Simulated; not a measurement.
The first iterations of a band of FH + H4Si (7 atoms, charge 0, multiplicity 1).

Level of theory: RKS PBE-D4/6-31G*.

```
movable images  : 7
climbing image  : yes
spring          : 5.0 eV/Å²
optimiser       : quadratic models (default)
start path      : through a guess of the saddle point
force threshold : 0.03 eV/Å
iteration limit : 60
end points      : relaxed
```

First end point:

```xyz
7
Properties=species:S:1:pos:R:3
Si 0.302 0.000 -0.126
H 0.320 0.000 1.379
H 1.730 0.000 -0.588
H -0.383 1.232 -0.623
H -0.383 -1.232 -0.623
F -2.506 0.000 1.274
H -1.846 0.000 1.947
```

Last end point:

```xyz
7
Properties=species:S:1:pos:R:3
Si -0.184 0.000 -0.794
H -0.802 0.000 3.618
H 1.216 0.000 -0.256
H -0.404 1.225 -1.628
H -0.404 -1.225 -1.628
F -1.239 0.000 0.447
H -0.949 0.000 2.881
```

| iteration | highest image above the first end (eV) | largest band force component (eV/Å) |
| --- | --- | --- |
| 1 | 2.607 | 5.308 |
| 2 | 1.656 | 3.035 |
| 3 | 1.099 | 2.493 |
| 4 | 1.378 | 2.133 |

Task: Does the band converge within its limit, and where does its top end?

Result: It converged. It ended after 13 iterations with the highest image 1.126 eV above the first end. A vibrational analysis at the climbing image gives 2 clearly imaginary modes (1060i, 190i cm⁻¹): a point of higher order, so a lower path passes nearby. The orbitals stay closed-shell, which can raise the energy where a bond breaks towards radicals; this wasn't checked here.

Time of the run: 66 s on 1 thread of AMD EPYC 7R43 64-Core Processor (Zen 3), with other jobs on the host, peak memory 0.11 GiB.
